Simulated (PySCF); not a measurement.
# HS (SMILES [SH]) at 4 levels

Wanted: a comparison of 4 runs (U-r2SCAN/def2-TZVPPD, U-revPBE/def2-TZVPPD, UM06-L/def2-TZVPPD, UTPSS/def2-TZVPPD) of HS. The job is set up through a Python script.

The results are computed with PySCF 2.14.0.

12 further runs of the same task are left out: 1 that didn't finish, 11 set aside as unsound or not needed.

## (1) The molecule

HS has 2 atoms, charge 0, and is taken as a doublet. SMILES: `[SH]`. The coordinates come from a GFN2-xTB relaxation.

Bond lengths: S1–H2 1.330 Å.

## (2) A single-point energy at U-r2SCAN/def2-TZVPPD (run 1)

File input.py:

```python
from pyscf import gto, dft

mol = gto.M(
    atom='''
S    0.568010  -0.185670   0.292090
H   -0.568010   0.185670  -0.292090
''',
    charge=0,
    spin=1,
    basis='def2-tzvppd',
    max_memory=1860,
    verbose=4,
)

ks = dft.UKS(mol)
ks.xc = 'r2scan'
ks.grids.level = 5
ks.conv_tol = 1e-10
ks.kernel()
if not ks.converged:
    ks = ks.newton().run(ks.mo_coeff, ks.mo_occ)

e_tot = ks.e_tot
print('Final energy', e_tot)
```

Run with:

```bash
$ OMP_NUM_THREADS=1 python input.py
```

What it wrote:

```text
PySCF version 2.14.0

[INPUT] num. atoms = 2
[INPUT] num. electrons = 17
[INPUT] charge = 0
[INPUT] spin (= nelec alpha-beta = 2S) = 1
[INPUT] symmetry False subgroup None
[INPUT] Mole.unit = angstrom
[INPUT] Symbol           X                Y                Z      unit          X                Y                Z       unit  Magmom
[INPUT]  1 S      0.568010000000  -0.185670000000   0.292090000000 AA    1.073383336014  -0.350865449548   0.551970103724 Bohr   0.0
[INPUT]  2 H     -0.568010000000   0.185670000000  -0.292090000000 AA   -1.073383336014   0.350865449548  -0.551970103724 Bohr   0.0

nuclear repulsion = 6.36460058197775
number of shells = 24
number of NR pGTOs = 91
number of NR cGTOs = 68
basis = def2-tzvppd
ecp = {}

[... 36 lines left out ...]
WARN: beta  nocc = 8  HOMO -0.277940643739911 >= LUMO -0.277940565528952
[... 1 line left out ...]
WARN: HOMO -0.27794056552895 >= LUMO -0.277940565528952
[... 42 lines left out ...]
converged SCF energy = -398.72561003868  <S^2> = 0.7577599  2S+1 = 2.0077449
Final energy -398.7256100386802
```

Wall time 11 s (1 thread of Arm Neoverse V2, shared host); peak memory 0.36 GiB.

## (3) The energy at U-revPBE/def2-TZVPPD (run 2)

File run.py:

```python
# [SH]
from pyscf import gto, dft

mol = gto.M(
    atom='''
S      1.073383    -0.350865     0.551970
H     -1.073383     0.350865    -0.551970
''',
    verbose=4,
    spin=1,
    max_memory=1860,
    unit='bohr',
    basis='def2-tzvppd',
)

mf = dft.UKS(mol)
mf.xc = 'revpbe'
mf.conv_tol = 1e-10
mf.grids.level = 5
mf.kernel()
if not mf.converged:
    mf = mf.newton().run(mf.mo_coeff, mf.mo_occ)

etot = mf.e_tot
print('E = %.10f Eh' % etot)
```

Run with:

```bash
$ OMP_NUM_THREADS=1 python run.py
```

What it wrote:

```text
PySCF version 2.14.0

[INPUT] num. atoms = 2
[INPUT] num. electrons = 17
[INPUT] charge = 0
[INPUT] spin (= nelec alpha-beta = 2S) = 1
[INPUT] symmetry False subgroup None
[INPUT] Mole.unit = bohr
[INPUT] Symbol           X                Y                Z      unit          X                Y                Z       unit  Magmom
[INPUT]  1 S      0.568009822189  -0.185669762109   0.292089945112 AA    1.073383000000  -0.350865000000   0.551970000000 Bohr   0.0
[INPUT]  2 H     -0.568009822189   0.185669762109  -0.292089945112 AA   -1.073383000000   0.350865000000  -0.551970000000 Bohr   0.0

nuclear repulsion = 6.36460290095406
number of shells = 24
number of NR pGTOs = 91
number of NR cGTOs = 68
basis = def2-tzvppd
ecp = {}

[... 35 lines left out ...]
WARN: beta  nocc = 8  HOMO -0.268736914784306 >= LUMO -0.26873690291492
[... 1 line left out ...]
WARN: HOMO -0.268736902914919 >= LUMO -0.26873690291492
[... 38 lines left out ...]
converged SCF energy = -398.683821488908  <S^2> = 0.7544611  2S+1 = 2.0044561
E = -398.6838214889 Eh
```

Wall time 4.5 s (1 thread of Arm Neoverse V2, shared host); peak memory 0.32 GiB.

Run 3 isn't shown in full; the table further down has it.

## (4) The energy at UTPSS/def2-TZVPPD (run 4)

File input.py:

```python
from pyscf import gto, dft

mol = gto.Mole()
mol.atom = '''
S      1.073383    -0.350865     0.551970
H     -1.073383     0.350865    -0.551970
'''
mol.max_memory = 1860
mol.charge = 0
mol.spin = 1
mol.basis = 'def2-tzvppd'
mol.unit = 'bohr'
mol.verbose = 3
mol.build()

mf = dft.UKS(mol, xc='tpss')
mf.grids.level = 5
mf.conv_tol = 1e-10
mf.kernel()
if not mf.converged:
    mf = mf.newton().run(mf.mo_coeff, mf.mo_occ)

e_tot = mf.e_tot
print('Final energy', e_tot)
```

Run with:

```bash
$ OMP_NUM_THREADS=1 python input.py
```

What it wrote:

```text
converged SCF energy = -398.778332623809  <S^2> = 0.75519146  2S+1 = 2.0051847
Final energy -398.77833262380875
```

Wall time 10 s (1 thread of Arm Neoverse V2, shared host); peak memory 0.36 GiB.

## (5) Overview of the runs

| run | level | energy (Eh) | dipole moment (D) | HOMO energy (eV) | LUMO energy (eV) | wall time |
| --- | --- | --- | --- | --- | --- | --- |
| 1 | U-r2SCAN/def2-TZVPPD | -398.725610 | 0.79 | -6.47 | -5.27 | 11 s |
| 2 | U-revPBE/def2-TZVPPD | -398.683821 | 0.75 | -6.20 | -5.68 | 4.5 s |
| 3 | UM06-L/def2-TZVPPD | -398.746298 | 0.78 | -6.26 | -5.46 | 9.9 s |
| 4 | UTPSS/def2-TZVPPD | -398.778333 | 0.76 | -6.33 | -5.61 | 10 s |

## (6) What came out

```
                                 quantity          value
                      run 4: total energy  -398.77833 Eh
                     run 4: dipole moment         0.76 D
run 4: HOMO energy (highest over α and β)       -6.33 eV
 run 4: LUMO energy (lowest over α and β)       -5.61 eV
                              run 4: ⟨S²⟩          0.755
```

The dipole moment (its size) runs from 0.75 D (U-revPBE/def2-TZVPPD) to 0.79 D (U-r2SCAN/def2-TZVPPD). Totals of different functionals can't be ranked against each other. All runs together took 35 s, the longest 11 s.
